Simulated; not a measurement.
Pulling on the Al1–Cl2 bond in AlCl (multiplicity 1 held). Energies count from the point at 2.160 Å.


Restricted levels (R-, RO-) in cc, def2 and unpolarised 6-31G sets keep to the state of the molecule at rest. Unrestricted levels (U-) break spin symmetry where that is lower. Active spaces are followed from rest. Left out are points that failed, MP2 points that dive below the minimum, coupled-cluster points behind a jump of the amplitudes or a sharp parting from full CI or MRCI, small-basis points behind a change of solution, and semi-empirical points at long bonds. Levels need not reach the same state.

Cores are frozen in the correlated methods.

Programs: an electronic-structure code with Gaussian orbitals. Each number belongs to the level named beside it.

Energies in kcal/mol.

```csv
R (Å),U-HF/cc-pV(D+d)Z,R-MP2/cc-pV(D+d)Z,U-CCSD(T)/cc-pV(D+d)Z,"FIC-NEVPT4(SD) on CASSCF(10,8)/cc-pV(D+d)Z","FIC-MRCISD on CASSCF(10,8)/cc-pV(D+d)Z","FIC-MRCISD+Q on CASSCF(10,8)/cc-pV(D+d)Z"
1.728,54.8,53.7,54.2,53.9,54.0,54.0
1.944,9.8,9.2,9.4,9.2,9.4,9.3
2.160,0.0,0.0,0.0,0.0,0.0,0.0
2.376,4.6,5.4,5.3,5.2,5.2,5.3
2.592,14.6,16.5,16.2,15.7,15.7,15.9
2.916,32.1,35.6,35.0,34.5,34.4,34.7
3.240,48.5,53.3,52.6,52.1,51.9,52.3
3.780,70.9,77.3,76.2,75.6,75.4,75.8
4.320,85.9,95.3,95.2,92.3,92.3,92.5
4.968,89.0,111.1,106.5,104.1,104.7,104.2
5.832,89.8,125.3,109.3,108.8,109.1,108.7
6.913,90.0,135.8,109.6,109.4,109.7,109.3
8.641,90.1,left out,109.7,109.5,109.8,109.3
```

Doubts at one or more of the structures used: a spin-contaminated determinant (U-HF/cc-pV(D+d)Z, U-CCSD(T)/cc-pV(D+d)Z); a restricted determinant that unrestricted orbitals would lower (R-MP2/cc-pV(D+d)Z); T1 above 0.05 (U-CCSD(T)/cc-pV(D+d)Z).
